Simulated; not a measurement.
**One elementary step**

Start structure (CH$_{9}$NSi, singlet), relaxed at PBE0-D4/def2-TZVP:

Si1  (-1.662, 0.898, -0.463)
H2  (-0.500, 1.817, -0.381)
H3  (-1.371, -0.299, -1.289)
H4  (-2.203, 0.548, 0.872)
H5  (-2.743, 1.649, -1.176)
H6  (0.736, -0.035, 1.675)
N7  (0.462, -0.532, 0.836)
C8  (1.571, -0.638, -0.096)
H9  (0.139, -1.447, 1.124)
H10  (1.879, 0.363, -0.404)
H11  (1.237, -1.162, -0.994)
H12  (2.454, -1.161, 0.295)
(Å)

The step: CH₅N ([CH3][NH2]) + SiH₄ → CH₇NSi ([CH3][NH][SiH3]) + H₂; bonds formed: Si1–N7, H2–H6; bonds broken: Si1–H2, H6–N7. Program: an electronic-structure code. Basis: def2-TZVPP and def2-QZVPP. Cores are frozen in the correlated methods. Extrapolation: Hartree–Fock as exp(−7.88 √X), correlation as X^−2.97. Energies below are by CCSD(T) at an estimated basis limit (MP2 extrapolated from triple and quadruple zeta, plus CCSD(T) − MP2 in triple zeta).

Problem. What are the electronic barrier and the energy of the step, from the start structure to the end structure? (An estimate is asked for; the value comes from the calculation.)

Solution. By the calculation: Barrier 1.882 eV; step energy -0.155 eV (downhill); reverse barrier, their difference, 2.036 eV. Barrier and step energy count from the start structure, the reverse barrier from the end structure.

The saddle point: One imaginary mode of 1343i cm⁻¹.
```
  pair  start (Å)  saddle (Å)  end (Å)
Si1–N7       2.87        1.87     1.72
 H2–H6       3.03        1.16     0.75
Si1–H2       1.48        1.91     4.26
 H6–N7       1.01        1.20     2.64
```

Zero-point energy (harmonic, PBE0-D4): ZPE is 2.659 eV at the start and 2.542 eV at the saddle, so the barrier goes from 1.882 to 1.765 eV.

No T1 diagnostic of these runs exceeds 0.012.

Labels in which every atom is bracketed show which atoms are joined, not bond orders.

For scale, one of the runs: CCSD(T)/def2-TZVPP, 230 basis functions, launched by `dft run in.yaml --threads 4 --pin off --events-out ev --progress --plain --max-ram 9574MiB`. The run took 58 s on 4 CPU threads of an Arm Neoverse V1 (shared host), with 3.9 GiB of host memory at its peak.
